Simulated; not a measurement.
Input file for the program: U-B3LYP/cc-pVTZ on F2, a point of a bond scan (R = 5.586 Å).

Input:
```yaml
crystal:
  periodic: [false, false, false]
  atoms:
    - {symbol: F, position_ang: [-0.00000000, -0.00000000, -0.69823212]}
    - {symbol: F, position_ang: [0.00000000, 0.00000000, 4.88762484]}
basis:
  gaussian:
    orbitals: cc-pVTZ
hamiltonian:
  xc: {name: B3LYP}
magnetization: {spin_polarized: true, initial_magnetization: 0}
```

The head of its log:

```
WARN dft: RAYON_NUM_THREADS=1 ignored (pool sized by the plan → 1); use --threads N
Functional definition: B3LYP
integrals: 0.00 GiB planned
292 factors; their error is unknown
mean field: 0.11 GiB planned
mean field evaluation 1: about -5425.4881 eV, gradient 7.6e0 eV
mean field evaluation 2: about -5425.5237 eV, gradient 5.8e0 eV
```

Q: What total energy does the run end on?

A: -199.5257 hartree. Its determinant has ⟨S²⟩ = 1.00, a mixture of spin states.
